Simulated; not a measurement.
Job for the program: U-CCSD(T)/cc-pVDZ on OH, 2S+1 = 2, a point of a bond scan (R = 0.879 Å).

Input:
```yaml
crystal:
  periodic: [false, false, false]
  atoms:
    - {symbol: O, position_ang: [-0.00000000, -0.00000000, -0.10853160]}
    - {symbol: H, position_ang: [0.00000000, 0.00000000, 0.77057438]}
basis:
  gaussian:
    orbitals: cc-pVDZ
magnetization: {spin_polarized: true, initial_magnetization: 1}
correlation: {method: ccsd_t, electrons: outside_noble_gas}
scf: {omitted_lower_state_checks: [cluster_reference]}
```

Program output:

```
WARN dft: RAYON_NUM_THREADS=1 ignored (pool sized by the plan → 1); use --threads N
Functional definition: HF
these checks for a lower state are left out or cut short: cluster_reference
integrals: 0.00 GiB planned
173 factors; integrals over basis functions are off by at most 1.4e-3 eV
mean field: 0.04 GiB planned
mean field evaluation 1: about -2050.9496 eV, gradient 1.1e1 eV
mean field evaluation 2: about -2050.9500 eV, gradient 1.1e1 eV
mean field evaluation 4: about -2051.3619 eV, gradient 8.9e-1 eV
mean field evaluation 8: about -2051.3655 eV, gradient 2.1e-4 eV
mean field evaluation 16: about -2051.3655 eV, gradient 2.4e-5 eV
mean field -2051.36554212 eV, -75.3862932074 hartree, gradient 1.9e-6 eV, S^2 0.753814; 2 other end points of the search recorded, 0 dependent functions left out
1 core orbitals not correlated
reference -2051.36554212 eV, -75.3862932074 hartree; 4, 3 occupied and 14, 15 virtual orbitals, 173 factors
second order -3.97077405 eV of doubles, -0.00000000 eV of singles
coupled cluster: 0.05 GiB planned
cycle   1  -4.26741558 eV  change   -3.0e-1 eV  update   2.6e-2
cycle   2  -4.35176802 eV  change   -8.4e-2 eV  update   8.6e-3
cycle   3  -4.35835576 eV  change   -6.6e-3 eV  update   2.5e-3
cycle   4  -4.35826628 eV  change    8.9e-5 eV  update   9.5e-4
cycle   5  -4.35845761 eV  change   -1.9e-4 eV  update   3.4e-4
cycle   6  -4.35852981 eV  change   -7.2e-5 eV  update   1.1e-4
cycle   7  -4.35851667 eV  change    1.3e-5 eV  update   3.6e-5
cycle   8  -4.35851675 eV  change   -7.3e-8 eV  update   1.0e-5
cycle   9  -4.35851629 eV  change    4.5e-7 eV  update   2.2e-6
perturbative correction -0.04244259 eV, -0.0015597366 hartree
Total energy: -2055.76650100 eV, -75.5480254633 hartree
Checks for a lower state left out: cluster_reference
```

The calculation finished and met its thresholds.

Cost: around 0.16 core-seconds (rough).
